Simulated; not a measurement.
**Tetradymite Bi2Se3**

All values below come from rVV10 (PAW).

Cell: relaxed at this level.

For tetradymite Bi2Se3, the interlayer binding energy is 25.2 meV/Å². The layer repeat distance comes out as 9.663 Å and the gap between the layers comes out as 2.576 Å.

Spin–orbit coupling is not included; it can shift volumes and moduli of such heavy elements.

Static lattice: no zero-point or thermal effects.

The result took roughly 11 core-minutes.
